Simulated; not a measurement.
Molecule: C₅H₁₁O, charge 0, multiplicity 2. It need not be the lowest isomer of its formula. 
Structure (B3LYP-D3(BJ)/def2-TZVP minimum search):
```
C
C 1 1.4902
H 2 1.0921 1 111.77
H 2 1.0941 3 108.29 1 -123.25
H 2 1.1024 3 106.81 4 -113.77
C 1 1.4902 2 118.43 3 -166.80
H 6 1.0921 1 111.77 2 166.80
H 6 1.0941 7 108.29 1 123.25
H 6 1.1024 7 106.81 8 113.77
C 1 1.4935 2 119.60 3 30.69
H 10 1.0941 1 110.62 2 -158.22
H 10 1.0941 11 107.30 1 -120.75
C 10 1.5303 11 107.48 12 -115.34
H 13 1.0969 10 109.68 11 -63.18
H 13 1.0969 14 107.97 10 119.48
O 13 1.4256 14 110.74 15 121.39
H 16 0.9625 13 108.89 14 -59.87
```
Charge 0, spin multiplicity 2.


Wanted: enthalpy of formation at 298 K (from the atomisation energy, B3LYP-D3(BJ)/def2-TZVP harmonic zero-point and thermal terms from the program, and the atoms' enthalpies of formation in the G2/97 table; no spin-orbit terms, and no core term in the frozen-core levels), in kcal/mol. Correlated levels leave the core frozen unless marked. Open shells are spin-unrestricted. No spin-orbit coupling. No relativistic terms. The coupled-cluster limit lacks core correlation, which all-electron functionals hold. Basis-set limits of correlation are two-point, X^-3; Hartree-Fock from the larger set. The bracket is a focal-point correction in the basis named.

```tsv
level	program	enthalpy of formation at 298 K (kcal/mol)	minus last row
HF/6-31G	unnamed code	436.9	463.2
PBE0-D3(BJ)/def2-TZVPD	unnamed code + dftd3	-38.5	-12.2
PBE0-D4/def2-TZVP	unnamed code + dftd4	-37.1	-10.8
HSE06-D3(BJ)/def2-TZVPD	unnamed code + dftd3	-38.3	-12.0
LC-wPBE-D3(BJ)/def2-TZVPD	unnamed code + dftd3	-34.3	-8.0
CCSD/6-31G	unnamed code	198.7	225.0
RI-MP2/CBS(cc-pVTZ,cc-pVQZ)+[CCSD(T)-MP2]/cc-pVTZ	unnamed code	-26.3	0.0
```
